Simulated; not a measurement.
We consider chalcopyrite CdSnP₂, described by PBEsol (PAW).

Numerical settings: plane-wave cutoff 520 eV, 8×8×8 k mesh, Fermi–Dirac smearing 0.01 eV, scalar-relativistic PAW data made under PBE.

A third-order Birch–Murnaghan fit to the energies gives V0 = 25.048 Å³/atom, B0 = 64.9 GPa, B′ = 4.7.

```
V (Å³/atom)  P (GPa)
-----------  -------
24.052           ___
24.554           ___
25.055        -0.016
25.556           ___
26.057           ___
```

Estimate the withheld pressures from this fit; the answers are the runs' own values.


- 24.052, P (GPa): 2.898
- 24.554, P (GPa): 1.358
- 25.556, P (GPa): -1.243
- 26.057, P (GPa): -2.337

The formula P = (3/2) B0 (x^(7/3) − x^(5/3)) [1 + (3/4)(B′ − 4)(x^(2/3) − 1)] with x = V0/V meets the computed pressures within 0.01 GPa when these rounded values are put in.

Shape and atoms are relaxed at each volume.

Note: the relaxation could not lower the start's symmetry, so the cell can be a saddle point above a distorted one; the bulk modulus comes from volumes at which shape and atoms were relaxed.

Spin–orbit coupling is not included.

The computed numbers hold no vibrational or temperature effects.

The program is a first-principles code.
